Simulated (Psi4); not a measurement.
# CH3NS (SMILES NC=S) at BHLYP/aug-cc-pVDZ

Aim: the vertical ionisation energy of CH3NS at BHLYP/aug-cc-pVDZ, from 2 runs. 

The results are computed with Psi4 1.11.

1 further run of the same task is left out (set aside as unsound or not needed).

## (1) The molecule

CH3NS: 6 atoms, total charge 0, spin state singlet. SMILES: `NC=S`. Geometry: relaxed at PBE0-D4/def2-TZVP. This is one conformer, not always the lowest.

Bond lengths: N1–C2 1.334 Å, C2–S3 1.630 Å, N1–H4 1.007 Å, N1–H5 1.005 Å, C2–H6 1.092 Å. Angles: N1–C2–S3 126.0°, N1–C2–H6 112.7°, S3–C2–H6 121.3°, C2–N1–H4 119.2°, C2–N1–H5 121.6°, H4–N1–H5 119.2°.

## (2) Energy and gradient at BHLYP/aug-cc-pVDZ

Contents of calc.dat:

```
memory 2.2 GB

molecule molecule1 {
  0 1
  N     -0.636300    -0.048520    -0.353380
  C      0.513110     0.141070     0.297200
  S      1.569440    -1.020450     0.735440
  H     -0.905950    -0.983900    -0.612500
  H     -1.239950     0.718840    -0.591650
  H      0.699650     1.192950     0.524900
  symmetry c1
  no_reorient
  no_com
}

set {
  basis aug-cc-pVDZ
  puream true
  e_convergence 1e-09
  d_convergence 1e-08
  scf_type pk
  dft_radial_points 99
  dft_spherical_points 590
}

energy_value, wavefunction = gradient("bhhlyp", return_wfn=True)
oeprop(wavefunction, "WIBERG_LOWDIN_INDICES", "MAYER_INDICES", "LOWDIN_CHARGES", title="BHHLYP")
```

Launch:

```bash
$ psi4 calc.dat calc.out -n 1
```

calc.out:

```text
[...]
  Running in c1 symmetry.
[...]
  Nuclear repulsion =   95.091829902267335
[...]
  Multiplicity = 1
[...]
  Nalpha       = 16
  Nbeta        = 16
[...]
    Number of basis functions: 100
[...]
   @RKS iter   1:  -492.63966890779415   -2.44011e-01   5.88815e-03 ADIIS/DIIS
[...]
   @RKS iter  12:  -492.80739938262218   -5.74119e-12   3.29566e-09 DIIS
[...]
    Orbital Energies [Eh]
    ---------------------
    Doubly Occupied:
       1A    -90.023297     2A    -14.869810     3A    -10.701054
       4A     -8.296300     5A     -6.153586     6A     -6.150561
       7A     -6.146688     8A     -1.093564     9A     -0.865172
      10A     -0.713431    11A     -0.651915    12A     -0.556476
      13A     -0.458227    14A     -0.438103    15A     -0.292650
      16A     -0.270638
[...]
  @RKS Final Energy:  -492.80739938262218
   => Energetics <=
    Nuclear Repulsion Energy =             95.0918299022673352
    One-Electron Energy =                -866.0054855923144714
    Two-Electron Energy =                 298.2501733743233672
    DFT Exchange-Correlation Energy =     -20.1439170668984531
    Empirical Dispersion Energy =           0.0000000000000000
    VV10 Nonlocal Energy =                  0.0000000000000000
    Total Energy =                       -492.8073993826221795
[...]
 Multipole Moments:
 ------------------------------------------------------------------------------------
     Multipole            Electronic (a.u.)      Nuclear  (a.u.)        Total (a.u.)
 ------------------------------------------------------------------------------------
 L = 1.  Multiply by 2.5417464519 to convert [e a0] to [Debye]
 Dipole X            :        -43.5309209           42.1207670           -1.4101539
 Dipole Y            :         29.0034582          -28.1428030            0.8606552
 Dipole Z            :        -20.3157242           19.6481061           -0.6676181
 Magnitude           :                                                    1.7818460
[...]
  -Total Gradient:
     Atom            X                  Y                   Z
    ------   -----------------  -----------------  -----------------
       1        0.002790665603     0.001329375018     0.001686466753
       2        0.005827718539    -0.007728001230     0.002254714934
       3       -0.005377718794     0.005504841307    -0.002280474982
       4       -0.000647417114    -0.003929130577    -0.000820726749
       5       -0.002411364185     0.003044338405    -0.000957712211
       6       -0.000183545061     0.001778425442     0.000116806805
[...]
```

Wall time 30 s (1 thread of AMD EPYC 7R43 (Zen 3), shared host); peak memory 0.99 GiB.

## (3) The doublet cation

Contents of input.dat:

```
memory 2200 MB

molecule {
  1 2
  N
  C 1 r2
  S 2 r3 1 a3
  H 1 r4 2 a4 3 d4
  H 1 r5 4 a5 2 d5
  H 2 r6 1 a6 5 d6

  r2 = 1.334295
  r3 = 1.630036
  a3 = 126.02122
  r4 = 1.007368
  a4 = 119.20541
  d4 = -0.00058
  r5 = 1.004991
  a5 = 119.15796
  d5 = 179.98712
  r6 = 1.092289
  a6 = 112.68043
  d6 = 0.01602
  symmetry c1
  no_reorient
  no_com
}

set {
  reference            uks
  puream               true
  e_convergence        1e-09
  d_convergence        1e-08
  scf_type             pk
  dft_radial_points    99
  dft_spherical_points 590
  maxiter              100
}

energy_value, wavefunction = gradient('bhhlyp/aug-cc-pVDZ', return_wfn=True)
```

Launch:

```bash
$ psi4 input.dat output.dat -n 1
```

output.dat, shortened:

```text
[...]
  Running in c1 symmetry.
[...]
  Nuclear repulsion =   95.091810876653966
[...]
  Multiplicity = 2
[...]
  Nalpha       = 16
  Nbeta        = 15
[...]
    Number of basis functions: 100
[...]
   @UKS iter   1:  -492.33146779041260    6.41890e-02   5.72499e-03 DIIS/ADIIS
[...]
   @UKS iter  16:  -492.49495441889781   -2.61480e-12   5.42422e-09 DIIS
[...]
   @S^2 Observed:                7.572945702E-01
[...]
  @UKS Final Energy:  -492.49495441889781
   => Energetics <=
    Nuclear Repulsion Energy =             95.0918108766539660
    One-Electron Energy =                -857.0318745845361263
    Two-Electron Energy =                 289.4290407442282458
    DFT Exchange-Correlation Energy =     -19.9839314552439049
    Empirical Dispersion Energy =           0.0000000000000000
    VV10 Nonlocal Energy =                  0.0000000000000000
    Total Energy =                       -492.4949544188978052
[...]
 Multipole Moments:
 ------------------------------------------------------------------------------------
     Multipole            Electronic (a.u.)      Nuclear  (a.u.)        Total (a.u.)
 ------------------------------------------------------------------------------------
 L = 1.  Multiply by 2.5417464519 to convert [e a0] to [Debye]
 Dipole X            :         -0.0000193            0.0001228            0.0001035
 Dipole Y            :         -2.0198727            2.8013631            0.7814904
 Dipole Z            :          2.4839248           -3.4358911           -0.9519663
 Magnitude           :                                                    1.2316522
[...]
  -Total Gradient:
     Atom            X                  Y                   Z
    ------   -----------------  -----------------  -----------------
       1       -0.000005439279     0.012316700926    -0.040071421562
       2        0.000005248916    -0.034092221739     0.064806983508
       3        0.000001154136     0.021889254849    -0.021678945267
       4       -0.000001363442    -0.002935606435     0.005659154929
       5        0.000004600083    -0.001634471158    -0.000078099630
       6       -0.000004200515     0.004456600436    -0.008639816628
[...]
```

Wall time 51 s (1 thread of AMD EPYC 7R43 (Zen 3), shared host); peak memory 0.99 GiB.

## (4) Results

At BHLYP/aug-cc-pVDZ:

| quantity | value |
| --- | --- |
| singlet CH3NS: total energy | -492.80740 Eh |
| singlet CH3NS: dipole moment | 4.53 D |
| singlet CH3NS: HOMO energy | -7.36 eV |
| singlet CH3NS: LUMO energy | -0.18 eV |
| singlet CH3NS: HOMO–LUMO gap | 7.18 eV |
| singlet CH3NS: largest force on an atom | 0.511 eV/Å |
| doublet cation: total energy | -492.49495 Eh |
| doublet cation: HOMO energy (highest over α and β) | -15.12 eV |
| doublet cation: LUMO energy (lowest over α and β) | -9.72 eV |
| doublet cation: ⟨S²⟩ | 0.757 |
| doublet cation: largest force on an atom | 3.765 eV/Å |
| vertical ionisation energy (to the doublet cation) | 8.502 eV |

Removing an electron at fixed nuclei costs 8.50 eV (820 kJ/mol). The largest force (singlet CH3NS) is 0.51 eV/Å: the shape isn't a stationary point for this species at this level. −ε(HOMO) before ionisation, 7.36 eV, is 1.14 eV below this ionisation energy.
